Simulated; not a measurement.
Reaction: C2H4Cl2 (SMILES ClCCCl) → 2 CH2Cl (SMILES [CH2]Cl, doublet) (the C-C bond breaks)
Each species at its own B3LYP-D3(BJ)/def2-TZVP minimum, one conformer.

Total energies in hartree. Open shells are spin-unrestricted; no spin-orbit coupling. Cores are frozen in correlated methods. No relativity.

```tsv
species	HF/cc-pV(T+d)Z	CCSD(T)/cc-pV(T+d)Z	HF/cc-pV(Q+d)Z	CCSD(T)/cc-pV(Q+d)Z	CCSD(T)/cc-pV(D+d)Z	CCSDT(Q)/cc-pV(D+d)Z
1: C2H4Cl2 (SMILES ClCCCl)	-997.13711	-997.94630	-997.14940	-998.01734	-997.71164	-997.71381
2: CH2Cl (SMILES [CH2]Cl, doublet)	-498.51663	-498.90011	-498.52303	-498.93482	-498.78429	-498.78553
```

Work out the bond dissociation energy (enthalpy at 298 K, B3LYP-D3(BJ) rigid-rotor harmonic-oscillator terms) in kJ/mol: take Hartree-Fock from cc-pV(Q+d)Z, extrapolate the CCSD(T) correlation energy as X^-3 (X = 3, 4), and add CCSDT(Q) - CCSD(T) in cc-pV(D+d)Z. The further terms named in the bracket sum to -0.00969 hartree. 1 hartree = 2625.5 kJ/mol.


Species 1: correlation (64·(-0.86794) - 27·(-0.80919))/37 = -0.91081; step -0.00217; E1 = -997.14940 + (-0.91081) + (-0.00217) = -998.06238
Species 2: correlation (64·(-0.41179) - 27·(-0.38348))/37 = -0.43245; step -0.00124; E2 = -498.52303 + (-0.43245) + (-0.00124) = -498.95672
-1·E1 +2·E2 -0.00969 = 0.13925 hartree = 365.6 kJ/mol.
